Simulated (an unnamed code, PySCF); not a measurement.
Reaction: NH3 (SMILES N) → NH3+ (parent SMILES N, doublet) + e-
Each species at its own B3LYP-D3(BJ)/def2-TZVP minimum (unnamed code).

Total energies in hartree (unnamed code). Open shells are spin-unrestricted; no spin-orbit coupling. Correlated methods leave the cores frozen. No relativity.

```csv
species,HF/cc-pVTZ,CCSD(T)/cc-pVTZ,HF/cc-pVQZ,CCSD(T)/cc-pVQZ,CCSDT(Q)/cc-pVQZ
1: NH3 (SMILES N),-56.21775,-56.47304,-56.22299,-56.49297,-56.49347
"2: NH3+ (parent SMILES N, doublet)",-55.90310,-56.10542,-55.90687,-56.12037,-56.12084
```

Question: Work out the adiabatic ionisation energy (0 K, zero-point energies from PySCF's Hessians at B3LYP-D3(BJ)/def2-TZVP) in eV: take Hartree-Fock from cc-pVQZ, extrapolate the CCSD(T) correlation energy as X^-3 (X = 3, 4), and add CCSDT(Q) - CCSD(T) in cc-pVQZ. The further terms named in the bracket sum to -0.00165 hartree. 1 hartree = 27.211 eV.

Answer: 
Species 1: correlation (64·(-0.26998) - 27·(-0.25529))/37 = -0.28070; step -0.00050; E1 = -56.22299 + (-0.28070) + (-0.00050) = -56.50419
Species 2: correlation (64·(-0.21350) - 27·(-0.20232))/37 = -0.22166; step -0.00047; E2 = -55.90687 + (-0.22166) + (-0.00047) = -56.12900
-1·E1 +1·E2 -0.00165 = 0.37354 hartree = 10.16 eV. Core, relativistic and spin-orbit terms are not in it.
